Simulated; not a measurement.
Reaction: C2H5N (SMILES C1CN1) → C2H4N (SMILES C1C[N]1, doublet) + H (doublet) (the H-N bond breaks)
Each species at its own B3LYP-D3(BJ)/def2-TZVP minimum.

Wanted: bond dissociation energy (electronic), in kcal/mol. Radicals and triplets start from unrestricted determinants; spin-orbit coupling is neglected. CBS(X,Y): correlation extrapolated as X^-3, Hartree-Fock from the larger set. A bracket is a step between two methods taken in the basis named. The functionals are non-relativistic, so their misses hold any scalar relativity. Double hybrids freeze cores in their MP2 part. 'core' is core correlation in cc-pwCVTZ, 'X2C' scalar relativity in cc-pVTZ-DK, both at CCSD(T). For partners of very few electrons the exact lower level stands in for a higher one.

CCSD(T)/CBS(cc-pVTZ,cc-pVQZ) + [CCSDT(Q) - CCSD(T)]/cc-pVDZ + core + X2C gives 101.8 kcal/mol.

### Question
What does PBE/def2-TZVPD give here, and how do the other levels compare?

### Answer
PBE gives 96.3 kcal/mol, 5.5 kcal/mol below it. Differences of the others: r2SCAN/def2-TZVPD -7.4; B3LYP/def2-TZVPD -4.6; PBE0/def2-TZVPD -5.5; wB97M-V/def2-TZVPD -1.5; B2PLYP/def2-TZVPD -3.7; CCSD(T)/CBS(cc-pVTZ,cc-pVQZ) + core + X2C 0.1 kcal/mol. Nearer than PBE: B3LYP/def2-TZVPD, wB97M-V/def2-TZVPD, B2PLYP/def2-TZVPD, CCSD(T)/CBS(cc-pVTZ,cc-pVQZ) + core + X2C.
